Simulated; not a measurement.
Input for the program: R-B3LYP/def2-TZVPPD on H2S (SMILES S) with ghost functions, monomers drawn apart or pushed together. Files ending in .json are basis or fitting sets from the Basis Set Exchange.

Input:
```yaml
crystal:
  periodic: [false, false, false]
  atoms:
    - {symbol: S, position_ang: [0.11766897, -0.55499500, 3.05371898]}
    - {symbol: H, position_ang: [-0.02679887, 0.69506302, 3.52174062]}
    - {symbol: H, position_ang: [1.45766945, -0.48983639, 3.10592618]}
basis:
  gaussian:
    orbitals: def2-TZVPPD.json
    ghost_atoms:
      - {symbol: O, position_ang: [0.87780738, -0.37903569, -0.13047217]}
      - {symbol: C, position_ang: [-0.00268354, 0.32793359, 0.13379475]}
      - {symbol: O, position_ang: [-0.88200986, 1.04496805, 0.37377867]}
hamiltonian:
  xc: {name: B3LYP}
scf: {lower_state_search: off}
```

The head of its log:

```
WARN dft: RAYON_NUM_THREADS=1 ignored (pool sized by the plan → 1); use --threads N
Functional definition: B3LYP
these checks for a lower state are left out or cut short: stability, starts, cluster_reference, orbital_swaps, neighbouring_geometries, increment
integrals: 0.11 GiB planned
982 factors; their error is unknown
mean field: 0.88 GiB planned
mean field evaluation 1: about -10868.4345 eV, gradient 1.4e1 eV
mean field evaluation 2: about -10868.5336 eV, gradient 1.4e1 eV
```

What total energy does the run end on?

-399.4281 hartree.
